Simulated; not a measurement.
Job for the program: R-SVWN5/def2-TZVPP on CH2O2 (SMILES O=CO), a point of a torsion scan.

Input:
```yaml
crystal:
  periodic: [false, false, false]
  atoms:
    - {symbol: O, position_ang: [-1.06445235, 0.64210411, -0.77208630]}
    - {symbol: C, position_ang: [-0.43650946, -0.00039919, 0.00342287]}
    - {symbol: O, position_ang: [0.80664124, -0.48175252, -0.21441016]}
    - {symbol: H, position_ang: [-0.86647474, -0.40551546, 0.94051355]}
    - {symbol: H, position_ang: [1.50509601, 0.16986098, -0.10036987]}
basis:
  gaussian:
    orbitals: def2-TZVPP
hamiltonian:
  xc: {name: SVWN5}
scf: {lower_state_search: off}
```

Problem. Give the final energy of this run.

Solution. -188.4061 hartree.
